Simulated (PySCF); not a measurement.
1-pentyne: calculation and literature

Bonds (- single, = double, # triple, : aromatic): C1#C2 1.211 Å, C2-C3 1.457 Å, C3-C4 1.531 Å, C4-C5 1.519 Å. C1 carries H6; C3 carries H7, H8; C4 carries H9, H10; C5 carries H11, H12, H13.

Measured values that the calculation should reproduce: δ ¹³C C2 84.0; C1 68.7; C4 22.2; C3 20.6; C5 13.4; δ ¹H H7/H8 2.10; H9/H10 1.50; H11/H12/H13 0.97 ppm (measured; solution, not stated per compound (mostly CDCl3 or CCl4); Pretsch, Buehlmann, Badertscher, Structure Determination of Organic Compounds, 4th ed. (2009)).

[PySCF: NMR shieldings at PBE0/pcSseg-1/GIAO; coordinates at the PBE0-D3(BJ)/def2-SVP level; non-relativistic; fast rotation and ring inversion assumed for equivalent nuclei; a single conformation; isolated molecule]

**Question.** What does the calculation give, and how does it compare?

**Answer.** 
Reference values: measured (solution, not stated per compound (mostly CDCl3 or CCl4); Pretsch, Buehlmann, Badertscher, Structure Determination of Organic Compounds, 4th ed. (2009)).
```
      atoms  quantity  reference  computed  computed, scaled
         C2     δ ¹³C       84.0      87.3              83.7
         C1     δ ¹³C       68.7      73.8              70.7
         C4     δ ¹³C       22.2      26.4              24.9
         C3     δ ¹³C       20.6      23.0              21.5
         C5     δ ¹³C       13.4      16.1              14.9
      H7/H8      δ ¹H       2.10      1.96              2.07
     H9/H10      δ ¹H       1.50      1.46              1.59
H11/H12/H13      δ ¹H       0.97      0.93              1.09
```

Computed shifts are σ(ref) − σ with the named reference compound (TMS for H and C) calculated as an isolated molecule at the same level. The measured values may be among those fitted. Shieldings were converted by linear fits to measured shifts (mostly CDCl3, TMS scale, for H and C): ¹³C (scatter 1.9 ppm rms, 2.3 ppm with the 23 outliers that the fit left out); ¹H (scatter 0.21 ppm rms, 0.22 ppm with the 3 outliers that the fit left out). Occasional misses reach two or three times the rms, and more in compound classes unlike the fitted ones.

**Question.** How far are the unscaled ¹³C shifts from the references?

**Answer.** Mean signed difference +3.54 ppm, mean absolute 3.54 ppm over 5 comparisons; the largest is +5.1 ppm at C1 (terminal alkyne carbon).

**Question.** How far are the unscaled ¹H shifts from the references?

**Answer.** Mean signed difference -0.07 ppm, mean absolute 0.07 ppm over 3 comparisons; the largest is -0.14 ppm at H7/H8 (hydrogen on a propargylic sp3 CH2).

8 of the 14 published NMR values on file for this molecule are compared.

Time and hardware: the PBE0/pcSseg-1 NMR shielding run behind this (13 atoms in its input) took 12 s on one thread (processor not recorded).
